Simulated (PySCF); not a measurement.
# AlH (SMILES [AlH]) at NEVPT2(4,5)/def2-SVP

Aim: the energy change on altering one bond length of AlH at NEVPT2(4,5)/def2-SVP, from 2 runs. Input form: a Python script.

The results are computed with PySCF 2.14.0.

10 further runs of the same task are left out: 10 set aside as unsound or not needed.

## Step 1: The molecule

The species is AlH (2 atoms), meant as a singlet with charge 0. SMILES: `[AlH]`. The shape is that of a PBE0-D4/def2-TZVP optimisation.

Bond lengths: Al1–H2 1.665 Å.

## Step 2: The energy at NEVPT2(4,5)/def2-SVP

Input file mol.xyz:

```xyz
2

Al     0.000000     0.000000    -0.025640
H      0.000000     0.000000     1.639110
```

Input file input.py:

```python
# AlH
import numpy
from pyscf import gto, scf, mp, mcscf, mrpt

mol = gto.M(
    atom='mol.xyz',
    max_memory=1860,
    spin=0,
    verbose=3,
    charge=0,
    basis='def2-svp',
)

mf = mol.RHF()
mf.conv_tol = 1e-10
mf.kernel()
if not mf.converged:
    mf = mf.newton().run(mf.mo_coeff, mf.mo_occ)

pt = mp.MP2(scf.addons.convert_to_uhf(mf)).run()
noons, natorbs = mcscf.addons.make_natural_orbitals(pt)
print('natural occupations', numpy.round(noons[:40], 4))
cas = mcscf.CASSCF(mf, 5, 4)
cas.fix_spin_(ss=0.0)
cas.natorb = True
cas.kernel(natorbs)
e_pt2 = mrpt.NEVPT(cas).kernel()
e_final = cas.e_tot + e_pt2
print('E = %.10f Eh' % e_final)
```

The run is started by

```
$ OMP_NUM_THREADS=1 python input.py
```

Standard output:

```text
converged SCF energy = -242.372850940188
E(UMP2) = -242.430778745597  E_corr = -0.0579278054091868
E(SCS-UMP2) = -242.438217807524  E_corr = -0.0653668673361342
natural occupations [2.0000e+00 1.9999e+00 1.9995e+00 1.9994e+00 1.9994e+00 1.9773e+00
 1.9556e+00 1.6300e-02 1.6300e-02 1.2800e-02 5.4000e-03 4.0000e-03
 3.5000e-03 3.5000e-03 2.5000e-03 8.0000e-04 8.0000e-04 8.0000e-04
 8.0000e-04 6.0000e-04 4.0000e-04 4.0000e-04 2.0000e-04]
CASSCF energy = -242.415176600538
CASCI E = -242.415176600538  E(CI) = -3.45204514973454  S^2 = 0.0000000
Sr    (-1)',   E = -0.00516776912766
Si    (+1)',   E = -0.00005623302921
Sijrs (0)  ,   E = -0.00208193104169
Sijr  (+1) ,   E = -0.00261286913102
Srsi  (-1) ,   E = -0.00101795717328
Srs   (-2) ,   E = -0.01305022197521
Sij   (+2) ,   E = -0.00083597642869
Sir   (0)' ,   E = -0.00115193022877
Nevpt2 Energy = -0.025974888135539
E = -242.4411514887 Eh
```

It took 0.92 s on 1 thread of Arm Neoverse V2, shared host; peak memory 0.12 GiB.

## Step 3: The distorted shape

Input file run.py:

```python
import numpy
from pyscf import gto, scf, mp, mcscf, mrpt

mol = gto.M(
    atom='Al -0.000000 0.000000 -1.357490; H 0.000000 -0.000000 1.639110',
    basis='def2-svp',
    max_memory=1860,
    charge=0,
    spin=0,
    verbose=4,
)

mf = mol.RHF()
mf.conv_tol = 1e-10
mf.kernel()
if not mf.converged:
    mf = mf.newton().run(mf.mo_coeff, mf.mo_occ)

pt = mp.MP2(scf.addons.convert_to_uhf(mf)).run()
noons, natorbs = mcscf.addons.make_natural_orbitals(pt)
print('natural occupations', numpy.round(noons[:40], 4))
cas = mcscf.CASSCF(mf, 5, 4)
cas.fix_spin_(ss=0.0)
cas.natorb = True
cas.kernel(natorbs)
e_pt2 = mrpt.NEVPT(cas).kernel()
etot = cas.e_tot + e_pt2
print('Final energy', etot)
```

The run is started by

```
$ OMP_NUM_THREADS=1 python run.py
```

Standard output:

```text
PySCF version 2.14.0

[INPUT] num. atoms = 2
[INPUT] num. electrons = 14
[INPUT] charge = 0
[INPUT] spin (= nelec alpha-beta = 2S) = 0
[INPUT] symmetry False subgroup None
[INPUT] Mole.unit = angstrom
[INPUT] Symbol           X                Y                Z      unit          X                Y                Z       unit  Magmom
[INPUT]  1 Al     0.000000000000   0.000000000000  -1.357490000000 AA    0.000000000000   0.000000000000  -2.565284316836 Bohr   0.0
[INPUT]  2 H      0.000000000000   0.000000000000   1.639110000000 AA    0.000000000000   0.000000000000   3.097468988036 Bohr   0.0

nuclear repulsion = 2.29570304410332
number of shells = 11
number of NR pGTOs = 43
number of NR cGTOs = 23
basis = def2-svp
ecp = {}

[... 35 lines left out ...]
converged SCF energy = -242.27568848548
[... 34 lines left out ...]
sorting_mo_energy = False
[... 20 lines left out ...]
1-step CASSCF converged in   3 macro ( 22 JK   7 micro) steps
[... 2 lines left out ...]
Natural orbital (expansion on meta-Lowdin AOs) in CAS space
[... 11 lines left out ...]
CASSCF energy = -242.341460990013
[... 2 lines left out ...]
******** <class 'pyscf.mrpt.nevpt2.NEVPT'> ********
NEVPT2 (2e+2e, 5o), ncore = 5, nvir = 13
root = 0
Natural occ [1.91179893 1.77652781 0.21580877 0.04793225 0.04793225]
Natural orbital (expansion on meta-Lowdin AOs) in CAS space
               #1        #2        #3        #4        #5
0 Al 1s         -0.00542   0.00073  -0.00053   0.00000  -0.00000
0 Al 2s         -0.03548   0.00420  -0.00253   0.00000  -0.00000
0 Al 3s          0.97983  -0.15729   0.11526  -0.00000   0.00000
[... 19 lines of this table left out ...]
1 H 2pz         -0.00367  -0.00250  -0.01365   0.00000  -0.00000
<CAS-nat-orb|mo-hf>  6      6        0.99816214
<CAS-nat-orb|mo-hf>  7      7        0.99388599
<CAS-nat-orb|mo-hf>  8      10       0.93262021
<CAS-nat-orb|mo-hf>  9      8        0.91070263
<CAS-nat-orb|mo-hf>  10     9        0.91070263
Sr    (-1)',   E = -0.00847739931197
Si    (+1)',   E = -0.00001735179131
Sijrs (0)  ,   E = -0.00188451511201
Sijr  (+1) ,   E = -0.00261951565307
Srsi  (-1) ,   E = -0.00083465445622
Srs   (-2) ,   E = -0.00626532309640
Sij   (+2) ,   E = -0.00089615644849
Sir   (0)' ,   E = -0.00123449280537
Nevpt2 Energy = -0.022229408674835
Final energy -242.36369039868822
```

Wall time 0.88 s (1 thread of Arm Neoverse V2, shared host); peak memory 0.12 GiB.

## Step 4: What came out

At NEVPT2(4,5)/def2-SVP:

```
                                                          quantity          value
                                         first shape: total energy  -242.44115 Eh
                 first shape: dipole moment (Hartree–Fock density)         0.21 D
                  first shape: HOMO energy (Hartree–Fock orbitals)       -7.82 eV
                  first shape: LUMO energy (Hartree–Fock orbitals)        0.95 eV
                first shape: HOMO–LUMO gap (Hartree–Fock orbitals)        8.77 eV
                                     distorted shape: total energy  -242.36369 Eh
             distorted shape: dipole moment (Hartree–Fock density)         5.78 D
              distorted shape: HOMO energy (Hartree–Fock orbitals)       -6.82 eV
              distorted shape: LUMO energy (Hartree–Fock orbitals)        0.06 eV
            distorted shape: HOMO–LUMO gap (Hartree–Fock orbitals)        6.88 eV
energy change with the Al1–H2 bond stretched from 1.665 to 2.997 Å       2.108 eV
```

What this shows: With the Al1–H2 bond stretched from 1.665 to 2.997 Å the energy rises by 2.11 eV (49 kcal/mol). The first shape isn't relaxed at this level, so the change isn't measured from a minimum. 
